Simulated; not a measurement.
LiH, closed-shell singlet (the spin of the measured ground state), most abundant isotopes (1.0078 and 7.0160 u). Constants from fifth-degree fits in 1/R to seven points on the lowest solution found; no spin–orbit coupling, no relativity up to Kr; ω_e x_e and α_e move by some per cent with the fit.

Frozen-core correlation. CBS(a, b) extrapolates the correlation energy as X⁻³ and adds the Hartree–Fock energy of set b.

Codes used: the program. Each number belongs to the level named beside it.

At CCSD(T)/CBS(aug-cc-pVQZ, aug-cc-pV5Z): B₀ = 7.2955 cm⁻¹, fundamental 1345 cm⁻¹.

Taking the state as ¹Σ, work out the ideal-gas entropy and heat capacity at 298.15 K and 1 bar (rigid rotor, harmonic oscillator at the fundamental, no nuclear spin).


Translation: S = R(1.5 ln M + 2.5 ln T − 1.1517) with M = 8.024 u gives 134.83 J/(mol K). Rotation: q = kT/(σhcB₀) = 28.4 with σ = 1 and hc/k = 1.43878 cm K, S = R(ln q + 1) = 36.14. Vibration: u = hcν/kT = 6.493, S = R(u/(eᵘ − 1) − ln(1 − e⁻ᵘ)) = 0.09. Sum S° = 171.1 J/(mol K). C_p = 7R/2 + R u² eᵘ/(eᵘ − 1)² = 29.63 J/(mol K).
